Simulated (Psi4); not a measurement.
**[C2H4]+ (SMILES [CH2][CH2+]): ULC-BOP/6-311++G(2d,2p) (DKH2, density fitting)**

Aim: the vertical ionisation energy of [C2H4]+ at ULC-BOP/6-311++G(2d,2p) (DKH2, density fitting), from 2 runs. 

Program for the calculation: Psi4 1.11.

7 further runs of the same task are left out: 4 that didn't finish, 3 set aside as unsound or not needed.

## Step 1: Starting point

[C2H4]+: 6 atoms, total charge +1, spin state doublet. SMILES: `[CH2][CH2+]`. The coordinates come from a GFN2-xTB relaxation. This is one conformer, not always the lowest.

Bond lengths: C1–C2 1.307 Å, C1–H3 1.097 Å, C1–H4 1.098 Å, C2–H5 1.097 Å, C2–H6 1.097 Å. Angles: C1–C2–H5 125.0°, C1–C2–H6 125.1°, C2–C1–H3 125.1°, C2–C1–H4 125.0°, H5–C2–H6 109.9°, H3–C1–H4 109.9°.

## Step 2: A single-point energy at ULC-BOP/6-311++G(2d,2p) (DKH2, density fitting)

The input, job.in:

```
memory 1600 mb

molecule system {
  1 2
  C     -0.30560651    -1.19151012    -0.11117259
  C      0.30437819     1.19147232     0.11147494
  H     -1.99107214    -2.07202800     0.71407081
  H      0.79582036    -2.60852125    -1.15093770
  H      1.35378090     2.28821267    -1.30079298
  H     -0.15728191     2.39237438     1.73735751
  units au
}

set {
  basis        6-311++G(2d,2p)
  reference    uks
  relativistic dkh
  dkh_order    2
}

result = energy("lc-bop")
print_variables()
```

Run with:

```console
$ psi4 -n 1 job.in job.out
```

job.out:

```text
[...]
  Running in c1 symmetry.
[...]
  Nuclear repulsion =   33.435096258304888
[...]
  Multiplicity = 2
[...]
  Nalpha       = 8
  Nbeta        = 7
[...]
    Number of basis functions: 94
[...]
   @DF-UKS iter   1:   -77.91969565037074   -3.09983e-01   3.36241e-03 DIIS/ADIIS
[...]
   @DF-UKS iter   9:   -77.99638452301278   -4.55344e-08   5.78704e-07 DIIS
[...]
   @S^2 Observed:                7.559520868E-01
[...]
    Orbital Energies [Eh]
    ---------------------
    Alpha Occupied:
       1A    -10.480075     2A    -10.479024     3A     -1.276317
       4A     -1.045579     5A     -0.912668     6A     -0.893781
       7A     -0.798987     8A     -0.717538
    Alpha Virtual:
       9A     -0.224579    10A     -0.114648    11A     -0.090204
      12A     -0.089367    13A     -0.067452    14A     -0.035979
      15A     -0.034873    16A     -0.005508    17A     -0.003251
      18A      0.007800    19A      0.022442    20A      0.031757
      21A      0.033432    22A      0.041966    23A      0.050920
      24A      0.058698    25A      0.163911    26A      0.206096
[...]
  @DF-UKS Final Energy:   -77.99638452301278
   => Energetics <=
    Nuclear Repulsion Energy =             33.4350962583048883
    One-Electron Energy =                -165.3845514763499409
    Two-Electron Energy =                  62.3289098599225824
    DFT Exchange-Correlation Energy =      -8.3758391648903050
    Empirical Dispersion Energy =           0.0000000000000000
    VV10 Nonlocal Energy =                  0.0000000000000000
    Total Energy =                        -77.9963845230127646
[...]
 Multipole Moments:
 ------------------------------------------------------------------------------------
     Multipole            Electronic (a.u.)      Nuclear  (a.u.)        Total (a.u.)
 ------------------------------------------------------------------------------------
 L = 1.  Multiply by 2.5417464519 to convert [e a0] to [Debye]
 Dipole X            :         -0.0010828            0.0015732            0.0004904
 Dipole Y            :         -0.0000028            0.0000482            0.0000453
 Dipole Z            :          0.0002447           -0.0003853           -0.0001405
 Magnitude           :                                                    0.0005122
[...]
```

It took 6.3 s on 1 thread of Intel Xeon 6975P-C (Granite Rapids), shared host; peak memory 0.62 GiB.

## Step 3: Singlet [C2H4]2+, same level

The input, job.in:

```
memory 1600 mb

molecule mol {
  2 1
  C     -0.161720    -0.630520    -0.058830
  C      0.161070     0.630500     0.058990
  H     -1.053630    -1.096470     0.377870
  H      0.421130    -1.380370    -0.609050
  H      0.716390     1.210870    -0.688350
  H     -0.083230     1.265990     0.919370
  units angstrom
}

set {
  basis 6-311++G(2d,2p)
  reference uks
  relativistic dkh
  dkh_order 2
}

energy("lc-bop")
```

Run with:

```console
$ psi4 -n 1 job.in job.out
```

job.out:

```text
[...]
  Running in c1 symmetry.
[...]
  Nuclear repulsion =   33.435096270271131
[...]
  Multiplicity = 1
[...]
  Nalpha       = 7
  Nbeta        = 7
[...]
    Number of basis functions: 94
[...]
   @DF-UKS iter   1:   -77.20207660897734    4.07636e-01   2.60373e-03 ADIIS/DIIS
[...]
   @DF-UKS iter   8:   -77.28300996280497   -3.20794e-07   6.34812e-07 DIIS
[...]
   @S^2 Observed:               -4.796163466E-14
[...]
    Orbital Energies [Eh]
    ---------------------
    Alpha Occupied:
       1A    -10.854818     2A    -10.853840     3A     -1.612132
       4A     -1.360784     5A     -1.229655     6A     -1.227343
       7A     -1.122295
    Alpha Virtual:
       8A     -0.709169     9A     -0.510921    10A     -0.314713
      11A     -0.299126    12A     -0.281791    13A     -0.248570
      14A     -0.225500    15A     -0.214519    16A     -0.201959
      17A     -0.200284    18A     -0.186518    19A     -0.171822
      20A     -0.144891    21A     -0.138995    22A     -0.124469
      23A     -0.119743    24A     -0.099097    25A     -0.043194
[...]
  @DF-UKS Final Energy:   -77.28300996280497
   => Energetics <=
    Nuclear Repulsion Energy =             33.4350962702711314
    One-Electron Energy =                -159.8763934128526216
    Two-Electron Energy =                  57.3793707015674173
    DFT Exchange-Correlation Energy =      -8.2210835217908826
    Empirical Dispersion Energy =           0.0000000000000000
    VV10 Nonlocal Energy =                  0.0000000000000000
    Total Energy =                        -77.2830099628049538
[...]
 Multipole Moments:
 ------------------------------------------------------------------------------------
     Multipole            Electronic (a.u.)      Nuclear  (a.u.)        Total (a.u.)
 ------------------------------------------------------------------------------------
 L = 1.  Multiply by 2.5417464519 to convert [e a0] to [Debye]
 Dipole X            :         -0.0006979            0.0015732            0.0008753
 Dipole Y            :         -0.0000508            0.0000482           -0.0000027
 Dipole Z            :         -0.0000953           -0.0003853           -0.0004805
 Magnitude           :                                                    0.0009986
[...]
```

It took 6 s on 1 thread of Intel Xeon 6975P-C (Granite Rapids), shared host; peak memory 0.62 GiB.

## Step 4: What came out

Level: ULC-BOP/6-311++G(2d,2p) (DKH2, density fitting).

| quantity | value |
| --- | --- |
| doublet [C2H4]+: total energy | -77.99638 Eh |
| doublet [C2H4]+: HOMO energy (highest over α and β) | -19.53 eV |
| doublet [C2H4]+: LUMO energy (lowest over α and β) | -9.67 eV |
| doublet [C2H4]+: ⟨S²⟩ | 0.756 |
| singlet [C2H4]2+: total energy | -77.28301 Eh |
| singlet [C2H4]2+: HOMO energy | -30.54 eV |
| singlet [C2H4]2+: LUMO energy | -19.30 eV |
| singlet [C2H4]2+: HOMO–LUMO gap | 11.24 eV |
| vertical ionisation energy (to the singlet dication) | 19.412 eV |

What this shows: Removing an electron at fixed nuclei costs 19.41 eV (448 kcal/mol). Only the singlet of the ionised species was computed; a triplet could lie lower.
